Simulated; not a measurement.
How far each method lies from UCCSDT(Q) for Ga–C–OH⁺, doublet

Geometry: that of the Ga–C–OH, singlet, kept fixed.

```xyz
4

Ga    0.0132   -0.1569    2.2650
C     0.0607    0.0486    0.2642
O     0.0120   -0.3231   -0.9546
H    -0.0858    0.4315   -1.5746
```

Basis cc-pVDZ. Correlated methods freeze the noble-gas cores and the filled d shells of p-block atoms, which leaves 13 electrons in 44 orbitals. Prefix R: restricted or restricted open-shell reference; prefix U: unrestricted. No spin–orbit coupling is included, and no scalar relativity.

Full CI isn't at hand for all of this; UCCSDT(Q) serves as the reference, and is uncertain by the last step of the cluster series or more.

The UHF ⟨S²⟩ is 0.829. The T1 diagnostic (RCCSD) is 0.0302. The largest doubles amplitude (RCCSD) is 0.077 and the T1 diagnostic (UCCSD) is 0.0317.

From what is known of these methods and the diagnostics, rank them by the size of their error in total energy against UCCSDT(Q) in cc-pVDZ, smallest first (an estimate: the text doesn't fix the numbers).
A. UMP2
B. UCCSD
C. UCCSD(T)
D. UCCSDT
E. UHF

D (1.03 mEh), C (2.14 mEh), B (13.38 mEh), A (44.57 mEh), E (354.96 mEh).

All errors are against UCCSDT(Q) in cc-pVDZ. Within each family the higher level lies nearer, as is usual though not guaranteed.

Cost: 90 timed runs behind this (inputs of 4 atoms) took 1.8 s to 8.2 min of wall time each (median 10 s), on one thread of Arm Neoverse V1. For example: CCSD(T)/cc-pVDZ (10 runs), 2.8 to 36 s each; CCSDT(Q)/cc-pVDZ (10 runs), 65 s to 8.2 min each. The times give a sense of scale, and aren't a controlled comparison. The hosts were shared, and the program was a development build.
